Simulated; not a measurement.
The input, for the program:

```yaml
crystal:
  periodic: [false, false, false]
  atoms:
    - {symbol: Si, position_ang: [0.000000, -0.070696, 1.201482]}
    - {symbol: Al, position_ang: [0.000000, 0.032539, -1.238237]}
    - {symbol: H, position_ang: [1.204287, 0.491187, 1.882317]}
    - {symbol: H, position_ang: [-1.204287, 0.491187, 1.882317]}
    - {symbol: H, position_ang: [0.000000, 1.423774, -2.008377]}
    - {symbol: H, position_ang: [0.000000, -1.307279, -2.088305]}
basis:
  gaussian: {orbitals: "6-31G*"}
total_charge: 1
magnetization: {spin_polarized: true, initial_magnetization: 0}
correlation: {method: ccsd, electrons: outside_noble_gas}
```

```sh
$ dft run in.yaml --threads 1 --pin off --events-out ev --progress --plain --max-ram 2393MiB
```

Output:

```
458 factors; integrals over basis functions are off by at most 1.0e-3 eV
mean field evaluation 1: about -14497.7758 eV, gradient 7.6e0 eV
mean field evaluation 2: about -14497.8006 eV, gradient 7.7e0 eV
mean field evaluation 4: about -14498.5147 eV, gradient 3.3e-1 eV
mean field evaluation 8: about -14498.5168 eV, gradient 1.5e-4 eV
mean field evaluation 16: about -14498.5167 eV, gradient 6.1e-2 eV
mean field evaluation 32: about -14496.1338 eV, gradient 1.4e0 eV
mean field evaluation 64: about -14496.1589 eV, gradient 1.5e-2 eV
mean field evaluation 96: about -14495.1904 eV, gradient 1.2e0 eV
mean field -14498.51675098 eV, -532.8106631511 hartree, gradient 3.1e-6 eV, S^2 0.000000; 3 other end points of the search recorded, 0 dependent functions left out
determinant -14498.51675098 eV, -532.8106631511 hartree, with singles and doubles -14502.55791418 eV, -532.9591731594 hartree
determinant -14496.15893212 eV, -532.7240149059 hartree, with singles and doubles -14500.14043665 eV, -532.8703324988 hartree
10 core orbitals not correlated: weight in the atoms' cores, before any rotation towards them, 1.000 or more for the frozen orbitals, at most 0.000 for the correlated occupied ones
reference -14498.51675098 eV, -532.8106631511 hartree; 5, 5 occupied and 31, 31 virtual orbitals, 458 factors
second order -3.03692059 eV of doubles, -0.00000000 eV of singles
cycle   1  -4.04110193 eV  change    6.1e-5 eV  update   1.3e-3
cycle   2  -4.04109381 eV  change    8.1e-6 eV  update   8.8e-4
cycle   3  -4.04103786 eV  change    5.6e-5 eV  update   5.5e-4
cycle   4  -4.04110376 eV  change   -6.6e-5 eV  update   1.6e-4
cycle   5  -4.04129310 eV  change   -1.9e-4 eV  update   6.5e-5
cycle   6  -4.04136150 eV  change   -6.8e-5 eV  update   1.3e-5
cycle   7  -4.04137942 eV  change   -1.8e-5 eV  update   4.6e-6
cycle   8  -4.04137641 eV  change    3.0e-6 eV  update   1.6e-6
Total energy: -14502.55812739 eV, -532.9591809947 hartree
```

The T1 diagnostic is 0.020.

Ran on 1 thread of AMD EPYC 9B14, shared host: 1.3 s wall, 0.12 GiB peak host memory.
